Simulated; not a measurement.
# Where CCSD(T) holds and where it slips

Each species is computed at the geometry given (Å), with frozen cores, in the program: RHF-CCSD(T) for singlets, UHF-CCSD(T) otherwise, and full CI in the same basis. The program picks the determinant by trial CCSD, so it needn't be the lowest Hartree–Fock solution. States: HNAl A'', PH⁻ Π, BSi⁺ Π. Cases whose determinant has another symmetry than full CI's state, or whose (Q) step broke down, weren't drawn.

Task: Judging by size, spin and bonding, rank them by the size of CCSD(T)'s error in total energy against full CI in the same basis, smallest first (an estimate).
A. HNAl, quartet, 6-31G: Al 0.000 -0.076 1.654; N 0.000 0.290 -2.907; H 0.000 -1.980 -3.869
B. PH⁻, doublet, 6-31++G**: P 0.000 0.000 0.000; H 0.000 0.000 1.161
C. BSi⁺, triplet, cc-pVDZ: Si 0.000 0.000 0.000; B 0.000 0.000 4.516

Result: B (20.6 meV), A (27.8 meV), C (44.9 meV).

```csv
species,basis,correlated electrons,CCSD(T) − full CI (meV),CCSDT(Q) − full CI (meV),unpaired electrons (full CI),T1,⟨S²⟩ of the determinant
"PH⁻, doublet",6-31++G**,7,20.6,0.1,1.04,0.015,0.77
"HNAl, quartet",6-31G,9,27.8,-1.3,4.77,0.014,4.72
"BSi⁺, triplet",cc-pVDZ,6,44.9,1.1,2.14,0.085,2.02
```

Unpaired electrons are Σ n²(2−n)² over natural occupations; an open shell counts its own unpaired electrons too. Frozen cores follow each run's orbitals, which moves totals by a few meV. No single determinant describes HNAl, quartet well, by full CI's occupations.

Timing: 6 timed runs behind this (inputs of 2 to 3 atoms) needed 1.4 s to 3.7 min of wall time each (median 17 s), on one thread of Arm Neoverse V1 or Arm Neoverse V2. For example: CCSD(T)/6-31++G** (2 atoms), 1.4 s; CCSD(T)/cc-pVDZ (2 atoms), 5.5 s; CCSD(T)/6-31G (3 atoms), 14 s. Each time covers all that its run computed. The hosts were shared, so the times are rough. The program was a development build.
